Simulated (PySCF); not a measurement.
# triplet CHNO: levels of theory compared

Wanted: a comparison of 3 runs (UB2PLYP/STO-3G, USVWN5/STO-3G, UCISD/STO-3G) of triplet CHNO. The job is set up through a Python script.

The results are computed with PySCF 2.14.0.

5 further runs of the same task are left out: 5 set aside as unsound or not needed.

### Step 1. Starting point

CHNO: 4 atoms, total charge 0, spin state triplet. SMILES of the parent species: `N=C=O`. The coordinates come from a PBE0-D4/def2-TZVP relaxation. That shape belongs to the parent species and isn't relaxed for this state.

Bond lengths: N1–C2 1.208 Å, C2–O3 1.161 Å, N1–H4 1.004 Å. Angles: N1–C2–O3 173.0°, C2–N1–H4 125.4°.

### Step 2. The energy at UB2PLYP/STO-3G (run 1)

Contents of job.py:

```python
from pyscf import gto, dft, mp

mol = gto.M(
    atom='''
N    0.505000  -0.390800  -0.422600
C   -0.462300   0.160800   0.046400
O   -1.461800   0.645200   0.383400
H    1.419000  -0.415200  -0.007200
''',
    verbose=3,
    charge=0,
    basis='sto-3g',
    spin=2,
    max_memory=1860,
)

ks = dft.UKS(mol)
ks.xc = '0.53*HF + 0.47*B88, 0.73*LYP'
ks.grids.level = 5
ks.conv_tol = 1e-10
ks.kernel()
if not ks.converged:
    ks = ks.newton().run(ks.mo_coeff, ks.mo_occ)

pt = mp.MP2(ks, frozen=3).run()
e_final = ks.e_tot + 0.27 * pt.e_corr
print('PT2 part  %.8f' % (0.27 * pt.e_corr))
print('Final energy', e_final)
```

The run is started by

```console
$ OMP_NUM_THREADS=1 python job.py
```

Standard output:

```text
WARN: HOMO 0.109891397231532 >= LUMO -0.281602313740139

WARN: HOMO -0.00540525264036296 >= LUMO -0.0227469388877974

converged SCF energy = -165.884860164793  <S^2> = 2.0578974  2S+1 = 3.0383531
E(UMP2) = -166.045196673815  E_corr = -0.160336509022267
E(SCS-UMP2) = -166.040895485632  E_corr = -0.156035320838856
PT2 part  -0.04329086
Final energy -165.92815102222895
```

Wall time 3.3 s (1 thread of Arm Neoverse V2, shared host); peak memory 0.19 GiB.

### Step 3. A single-point energy at USVWN5/STO-3G (run 2)

Contents of job.py:

```python
from pyscf import gto, dft

molecule = gto.M(
    atom='''
N      0.954312    -0.738505    -0.798598
C     -0.873620     0.303868     0.087683
O     -2.762402     1.219251     0.724521
H      2.681521    -0.784614    -0.013606
''',
    charge=0,
    max_memory=1860,
    unit='bohr',
    basis='sto-3g',
    verbose=4,
    spin=2,
)

myscf = dft.UKS(molecule)
myscf.xc = 'svwn'
myscf.grids.level = 5
myscf.conv_tol = 1e-10
myscf.kernel()
if not myscf.converged:
    myscf = myscf.newton().run(myscf.mo_coeff, myscf.mo_occ)

energy = myscf.e_tot
print('E(%s) = %.9f' % ('SVWN5', energy))
```

The run is started by

```console
$ OMP_NUM_THREADS=1 python job.py
```

Standard output:

```text
PySCF version 2.14.0

[INPUT] num. atoms = 4
[INPUT] num. electrons = 22
[INPUT] charge = 0
[INPUT] spin (= nelec alpha-beta = 2S) = 2
[INPUT] symmetry False subgroup None
[INPUT] Mole.unit = bohr
[INPUT] Symbol           X                Y                Z      unit          X                Y                Z       unit  Magmom
[INPUT]  1 N      0.505000162507  -0.390800016150  -0.422599862286 AA    0.954312000000  -0.738505000000  -0.798598000000 Bohr   0.0
[INPUT]  2 C     -0.462299795004   0.160800020728   0.046399845385 AA   -0.873620000000   0.303868000000   0.087683000000 Bohr   0.0
[INPUT]  3 O     -1.461800185800   0.645199843591   0.383400002033 AA   -2.762402000000   1.219251000000   0.724521000000 Bohr   0.0
[INPUT]  4 H      1.418999803803  -0.415199848169  -0.007199985132 AA    2.681521000000  -0.784614000000  -0.013606000000 Bohr   0.0

nuclear repulsion = 59.4805911151334
number of shells = 10
number of NR pGTOs = 48
number of NR cGTOs = 16
basis = sto-3g
ecp = {}

[... 55 lines left out ...]
[... the frontier-level lines of each cycle are left out ...]
[... 24 lines left out ...]
[... 24 lines left out ...]
[... 29 lines left out ...]
[... 29 lines left out ...]
[... 24 lines left out ...]
[... 29 lines left out ...]
[... 29 lines left out ...]
[... 5 lines left out ...]

cycle= 37 E= -164.819495472416  delta_E= -1.79e-09  |g|= 2.09e-05  |ddm|= 0.000914


cycle= 38 E= -164.819495473599  delta_E= -1.18e-09  |g|= 7.11e-06  |ddm|= 0.000489


cycle= 39 E= -164.819495473724  delta_E= -1.25e-10  |g|= 1.61e-06  |ddm|= 8.69e-05


cycle= 40 E= -164.819495473732  delta_E= -7.5e-12  |g|= 3.83e-08  |ddm|= 2.89e-05


Extra cycle  E= -164.819495473732  delta_E= -2.27e-13  |g|= 5.12e-08  |ddm|= 9.96e-07
converged SCF energy = -164.819495473732  <S^2> = 2.001381  2S+1 = 3.0009205
E(SVWN5) = -164.819495474
```

Wall time 5.1 s (1 thread of Arm Neoverse V2, shared host); peak memory 0.14 GiB.

### Step 4. A single-point energy at UCISD/STO-3G (run 3)

Contents of input.py:

```python
from pyscf import gto, scf, ci

molecule = gto.Mole()
molecule.atom = '''
N    0.505000  -0.390800  -0.422600
C   -0.462300   0.160800   0.046400
O   -1.461800   0.645200   0.383400
H    1.419000  -0.415200  -0.007200
'''
molecule.verbose = 3
molecule.charge = 0
molecule.spin = 2
molecule.max_memory = 1860
molecule.basis = 'sto-3g'
molecule.build()

mf = scf.UHF(molecule)
mf.conv_tol = 1e-10
mf.kernel()
if not mf.converged:
    mf = mf.newton().run(mf.mo_coeff, mf.mo_occ)

cisd = ci.CISD(mf, frozen=3)
cisd.kernel()
etot = cisd.e_tot
print('E(%s) = %.9f' % ('CISD', etot))
```

The run is started by

```console
$ OMP_NUM_THREADS=1 python input.py
```

Standard output:

```text
WARN: HOMO 0.198390083402789 >= LUMO -0.274420581234944

converged SCF energy = -165.334247246365  <S^2> = 2.149901  2S+1 = 3.0983227
E(UCISD) = -165.4732128873826  E_corr = -0.1389656410172063
E(CISD) = -165.473212887
```

Run time: 0.62 s. Hardware: 1 thread of Arm Neoverse V2, shared host; peak memory 0.1 GiB.

### Step 5. Overview of the runs

| run | level | frozen core orbitals | integration grid | energy (Eh) | dipole moment (D) of the reference | HOMO energy (eV) | LUMO energy (eV) | wall time |
| --- | --- | --- | --- | --- | --- | --- | --- | --- |
| 1 | UB2PLYP/STO-3G | 3 | 5 | -165.928151 | 1.54 | -1.18 | -0.06 | 3.3 s |
| 2 | USVWN5/STO-3G | – | 5 | -164.819495 | 1.44 | – | – | 5.1 s |
| 3 | UCISD/STO-3G | 3 | – | -165.473213 | 1.56 | -3.72 | 4.46 | 0.62 s |

### Step 6. Outcome

| quantity | value |
| --- | --- |
| run 3: total energy | -165.47321 Eh |
| run 3: dipole moment (Hartree–Fock density) | 1.56 D |
| run 3: HOMO energy (Hartree–Fock orbitals) (highest over α and β) | -3.72 eV |
| run 3: LUMO energy (Hartree–Fock orbitals) (lowest over α and β) | 4.46 eV |
| run 3: correlation energy (3 core orbitals frozen) | -139.0 mEh |
| run 3: ⟨S²⟩ of the reference determinant | 2.150 |

**Reading.** Totals of different functionals can't be ranked against each other. In runs 1, 2, 3 the basis is minimal, so the values are rough. Spin contamination of the reference: run 3 ⟨S²⟩ = 2.15. All runs together took 9.1 s, the longest 5.1 s.
